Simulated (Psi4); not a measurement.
**HS (SMILES [SH]): UMP2/aug-cc-pVTZ (density fitting, density fitting for correlation, sweep point 9)**

What is the vertical doublet–quartet gap of HS at UMP2/aug-cc-pVTZ (density fitting, density fitting for correlation, sweep point 9)? 

Program for the calculation: Psi4 1.11.

### 1 The molecule

The species is HS (2 atoms), meant as a doublet with charge 0. As SMILES, `[SH]`. The coordinates come from a PBE0-D4/def2-TZVP relaxation.

Bond lengths: S1–H2 1.346 Å.

### 2 The energy at UMP2/aug-cc-pVTZ (density fitting, density fitting for correlation, sweep point 9)

The input, input.inp:

```
memory 1.6 GB

molecule mol {
  0 2
  S      1.08576104    -0.35490946     0.55833848
  H     -1.08576104     0.35490946    -0.55833848
  units au
  symmetry c1
}

set basis aug-cc-pVTZ
set reference uhf
set puream true
set scf_type df
set num_frozen_docc 5
set maxiter 100

energy_value, wavefunction = energy("mp2", return_wfn=True)
```

Command:

```bash
$ psi4 -n 1 input.inp input.out
```

input.out:

```text
[...]
  Running in c1 symmetry.
[...]
  Nuclear repulsion =    6.292039457369341
[...]
  Multiplicity = 2
[...]
  Nalpha       = 9
  Nbeta        = 8
[...]
    Number of basis functions: 73
[...]
   @DF-UHF iter   1:  -398.08602379842574   -4.47687e-01   2.22964e-03 ADIIS/DIIS
[...]
   @DF-UHF iter  12:  -398.10587180484544   -1.05160e-11   6.74954e-09 DIIS
[...]
   @S^2 Observed:                7.640718522E-01
[...]
    Orbital Energies [Eh]
    ---------------------
    Alpha Occupied:
       1A    -91.991564     2A     -8.992391     3A     -6.687899
       4A     -6.669566     5A     -6.667838     6A     -0.988308
       7A     -0.551569     8A     -0.471658     9A     -0.402126
    Alpha Virtual:
      10A      0.030116    11A      0.090042    12A      0.092064
      13A      0.100038    14A      0.142235    15A      0.170022
      16A      0.224191    17A      0.237309    18A      0.260930
      19A      0.261949    20A      0.319548    21A      0.354894
      22A      0.366030    23A      0.403081    24A      0.510634
      25A      0.528735    26A      0.559646    27A      0.578840
[...]
  @DF-UHF Final Energy:  -398.10587180484544
   => Energetics <=
    Nuclear Repulsion Energy =              6.2920394573693414
    One-Electron Energy =                -562.6247328488564108
    Two-Electron Energy =                 158.2268215866416199
    Total Energy =                       -398.1058718048454352
  UHF NO Occupations:
  HONO-2 :    7  A 1.9994415
  HONO-1 :    8  A 1.9939098
[...]
 Multipole Moments:
 ------------------------------------------------------------------------------------
     Multipole            Electronic (a.u.)      Nuclear  (a.u.)        Total (a.u.)
 ------------------------------------------------------------------------------------
 L = 1.  Multiply by 2.5417464519 to convert [e a0] to [Debye]
 Dipole X            :          0.0000000            0.0000000            0.0000000
 Dipole Y            :          0.0000000           -0.0000000            0.0000000
 Dipole Z            :          0.8838493           -1.2218637           -0.3380144
 Magnitude           :                                                    0.3380144
[...]
```

Run time: 3.9 s. Hardware: 1 thread of Intel Xeon at 2.70GHz, shared host; peak memory 0.28 GiB.

### 3 The quartet

The input, job.dat:

```
memory 1600 MB

molecule {
  0 4
  S      1.08576104    -0.35490946     0.55833848
  H     -1.08576104     0.35490946    -0.55833848
  units au
  symmetry c1
}

set {
  basis aug-cc-pVTZ
  reference uhf
  puream true
  scf_type df
  num_frozen_docc 5
  maxiter 100
}

energy('mp2')
```

Command:

```bash
$ psi4 -n 1 job.dat job.out
```

job.out:

```text
[...]
  Running in c1 symmetry.
[...]
  Nuclear repulsion =    6.292039457369341
[...]
  Multiplicity = 4
[...]
  Nalpha       = 10
  Nbeta        = 7
[...]
    Number of basis functions: 73
[...]
   @DF-UHF iter   1:  -397.87421682784486   -2.35880e-01   2.62701e-03 ADIIS/DIIS
[...]
   @DF-UHF iter  15:  -397.92365106697781   -3.18323e-12   4.23048e-09 DIIS
[...]
   @S^2 Observed:                3.762294805E+00
[...]
    Orbital Energies [Eh]
    ---------------------
    Alpha Occupied:
       1A    -92.109805     2A     -9.110636     3A     -6.800680
       4A     -6.800680     5A     -6.783466     6A     -1.124837
       7A     -0.648581     8A     -0.574154     9A     -0.574154
      10A     -0.166792
    Alpha Virtual:
      11A      0.054998    12A      0.067228    13A      0.071424
      14A      0.071424    15A      0.134530    16A      0.199474
      17A      0.199474    18A      0.204057    19A      0.204057
      20A      0.294648    21A      0.335385    22A      0.335385
      23A      0.361311    24A      0.478560    25A      0.478560
[...]
  @DF-UHF Final Energy:  -397.92365106697781
   => Energetics <=
    Nuclear Repulsion Energy =              6.2920394573693414
    One-Electron Energy =                -560.8285380658320491
    Two-Electron Energy =                 156.6128475414848538
    Total Energy =                       -397.9236510669778681
  UHF NO Occupations:
  HONO-2 :    8  A 1.0000000
  HONO-1 :    9  A 1.0000000
[...]
 Multipole Moments:
 ------------------------------------------------------------------------------------
     Multipole            Electronic (a.u.)      Nuclear  (a.u.)        Total (a.u.)
 ------------------------------------------------------------------------------------
 L = 1.  Multiply by 2.5417464519 to convert [e a0] to [Debye]
 Dipole X            :          0.0000000            0.0000000            0.0000000
 Dipole Y            :         -0.0000000           -0.0000000           -0.0000000
 Dipole Z            :          1.9708452           -1.2218637            0.7489815
 Magnitude           :                                                    0.7489815
[...]
```

It took 5.2 s on 1 thread of Intel Xeon at 2.70GHz, shared host; peak memory 0.28 GiB.

### 4 Results

At UMP2/aug-cc-pVTZ (density fitting, density fitting for correlation, sweep point 9), 5 core orbitals frozen:

| quantity | value |
| --- | --- |
| doublet: total energy | -398.26021 Eh |
| doublet: HOMO energy (Hartree–Fock orbitals) (highest over α and β) | -10.37 eV |
| doublet: LUMO energy (Hartree–Fock orbitals) (lowest over α and β) | -0.08 eV |
| doublet: correlation energy (5 core orbitals frozen) | -154.3 mEh |
| doublet: ⟨S²⟩ of the reference determinant | 0.764 |
| quartet: total energy | -398.05797 Eh |
| quartet: HOMO energy (Hartree–Fock orbitals) (highest over α and β) | -4.54 eV |
| quartet: LUMO energy (Hartree–Fock orbitals) (lowest over α and β) | -1.41 eV |
| quartet: correlation energy (5 core orbitals frozen) | -134.3 mEh |
| quartet: ⟨S²⟩ of the reference determinant | 3.762 |
| vertical energy of the quartet above the doublet | 5.503 eV |

**Reading.** At this shape the quartet lies 5.50 eV (127 kcal/mol) above the doublet.
